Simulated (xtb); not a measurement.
xtb input:

```bash
xtb mol.xyz --gfn 2 --ohess tight --chrg 0 --uhf 1
```
mol.xyz:
```
3

C      0.02004543     0.03062741    -0.02383410
C     -0.01829745    -0.03442744     1.11964518
H      0.03043615     0.00626203    -1.13081884
```

Question: Which total energy does the run end on?

Answer: -4.57790 Eh (GFN2-xTB).
